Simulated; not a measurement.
CsCl (CsCl type, Pm-3m), plane-wave PAW r²SCAN, all energies at zero smearing, with the estimated change up to a 700 eV cutoff added, with one set of potentials and settings (totals compare only within such a set). Cell of 2 atoms (1 Cs, 1 Cl): -6773.939 eV.

```tsv
element	reference phase	E (eV/atom)
Cs	Im-3m, 1 atoms in the cell	-5685.9274
Cl	Cmce, 4 atoms in the cell	-1083.6259
```

Formation energy per atom, worked out: (-6773.939 − 1×(-5685.9274) − 1×(-1083.6259))/2 = -2.193 eV/atom (-212 kJ per mol of atoms), at 0 K, without zero-point energy or fitted corrections.

Measured, for comparison: ΔH_f (eV/atom) -2.29 [room temperature; 298 K; as given in McBride, Gordon, Reno, NASA TM-4513 (1993)] against -2.19. The calculation is for a static lattice.

The r²SCAN relaxation kept the symmetry of its start. The references are the lowest solids computed at this level, not always the standard phases (solids in place of the gases). Spin–orbit coupling is left out wherever it is not named.

Potentials: the later of the program's two PAW sets.
